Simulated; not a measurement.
Reactions of `NCC1CC1`.

Computed with an electronic-structure code on PBE0-D4/def2-TZVP structures; ΔE is electronic, products minus reactants. CCSD(T)/CBS is the MP2 limit (def2-TZVPP, def2-QZVPP) plus CCSD(T) − MP2 in def2-TZVPP, frozen cores. This one scheme is used for every species. Functionals use def2-TZVPP. B3LYP here is the variant with VWN-RPA as its local correlation; programs differ in this. Each species was taken in one conformer, which may not be the lowest.

```json
{"reaction": "`NCC1CC1` + H₂O → `OC1CC1` + CH₃NH₂", "B3LYP-D4 (kJ/mol)": "49", "CCSD/CBS(def2) (kJ/mol)": "60", "CCSD(T)/CBS(def2) (kJ/mol)": "62"}
{"reaction": "`NCC1CC1` + `FCS` → `NCSCF` + `C1CC1`", "B3LYP-D4 (kJ/mol)": "12", "CCSD/CBS(def2) (kJ/mol)": "17", "CCSD(T)/CBS(def2) (kJ/mol)": "16"}
{"reaction": "`NCC1CC1` + H₂ → `CC1CC1` + NH₃", "B3LYP-D4 (kJ/mol)": "-93", "CCSD/CBS(def2) (kJ/mol)": "-97", "CCSD(T)/CBS(def2) (kJ/mol)": "-93"}
{"reaction": "`NCC1CC1` + ethanol → `CCOCN` + `C1CC1`", "B3LYP-D4 (kJ/mol)": "9", "CCSD/CBS(def2) (kJ/mol)": "16", "CCSD(T)/CBS(def2) (kJ/mol)": "17"}
```

Largest T1 diagnostic: 0.011, for `FCS`.

Wall-clock times of runs on species here: PBE0-D4/def2-TZVP vibrational analysis (9 runs), 0.15 s to 3.2 min each. They ran on 2 to 4 threads of various AMD EPYC, Arm Neoverse and Intel Xeon processors (where recorded). Some shared hosts; development build.
